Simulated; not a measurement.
Computed with an electronic-structure code on PBE0-D4/def2-TZVP structures; ΔE is electronic, products minus reactants. CCSD(T)/CBS adds triple-zeta CCSD(T) − MP2 to the extrapolated MP2 energy (def2 sets, frozen cores). This one scheme is used for every species. DFT in def2-TZVPP. HSE06 is defined as in plane-wave codes. One conformer a species, not always the lowest.

Consider the formal exchange of groups at a C–N bond: `NC(O)(F)S` + acetylene → `C#CC(O)(F)S` + NH₃.

`NC(O)(F)S`:

```xyz
9

N    -0.795    0.553    0.826
C    -0.061   -0.116   -0.189
O     0.412   -1.318    0.255
F    -0.947   -0.322   -1.223
S     1.345    0.868   -0.813
H    -0.192    0.810    1.597
H    -1.264    1.373    0.465
H    -0.329   -1.755    0.697
H     1.832   -0.093   -1.615
```

`C#C`:

Cartesian coordinates in Å:
```
C 0.377 0.264 -0.382
C -0.377 -0.264 0.382
H 1.048 0.735 -1.062
H -1.048 -0.735 1.062
```

`C#CC(O)(F)S`:

```xyz
9

C    -0.087    0.703    2.048
C     0.070    0.376    0.907
C     0.225   -0.020   -0.485
O     1.491   -0.487   -0.693
F    -0.010    1.082   -1.281
S    -0.973   -1.325   -0.968
H    -0.221    0.992    3.064
H     1.541   -0.815   -1.600
H    -2.037   -0.507   -0.992
```

NH₃:

Cartesian coordinates in Å:
```
N -0.203 0.046 0.190
H -0.562 -0.413 -0.638
H 0.230 0.910 -0.112
H 0.534 -0.542 0.560
```

(1) Is it downhill or uphill in electronic energy at CCSD(T)/CBS, and by how much? (An estimate is asked.)

(2) What do these levels give: revPBE-D4, BLYP-D4, B97M-V, HSE06-D4, CAM-B3LYP-D4, PBE0, MP2/def2-SVP, CCSD(T)/def2-SVP, HF/def2-TZVPP, CCSD/def2-TZVPP, MP2/def2-QZVPP, SCS-MP2/def2-QZVPP? (An estimate is asked.)

Largest T1 diagnostic among the species: 0.013.

Results:

(1) Computed: Uphill: ΔE = +10.8 kJ/mol.

(2) The calculation gave: revPBE-D4 4.1, BLYP-D4 3.4, B97M-V 7.5, HSE06-D4 9.2, CAM-B3LYP-D4 13.8, PBE0 10.6, MP2/def2-SVP 16.3, CCSD(T)/def2-SVP 19.5, HF/def2-TZVPP 24.2, CCSD/def2-TZVPP 13.2, MP2/def2-QZVPP 5.5, SCS-MP2/def2-QZVPP 7.3 kJ/mol.

At CCSD(T), def2-SVP lies +8.7 kJ/mol from the extrapolated value and def2-TZVPP +0.1 kJ/mol. From BLYP to BHLYP (50 % exact exchange), in def2-TZVPP and without D4, ΔE moves by +11.5 kJ/mol. In def2-TZVPP, CCSD(T) changes the Hartree–Fock value by −13.3 kJ/mol (the triples alone add −2.2 kJ/mol) and MP2 changes it by −18.5 kJ/mol.

Wall times of runs on species here (4 to 9 atoms): BLYP-D4/def2-TZVPP single point (4 runs), 0.35 to 1.6 s each on 2 to 4 threads; PBE0-D4/def2-TZVPP single point (4 runs), 0.4 to 2.3 s each on 2 to 4 threads; B3LYP-D4/def2-TZVPP single point (4 runs), 0.45 to 3.4 s each on 2 to 4 threads; B97M-V/def2-TZVPP single point (4 runs), 0.85 to 5.5 s each on 2 to 4 threads; MP2/def2-QZVPP single point (2 runs), 15 s each on 4 threads; PBE0-D4/def2-TZVP vibrational analysis (4 runs), 6 s to 1.8 min each on 2 to 4 threads. They ran on various AMD EPYC and Intel Xeon processors (where recorded). Some hosts were shared, so the times are rough. The program was a development build.
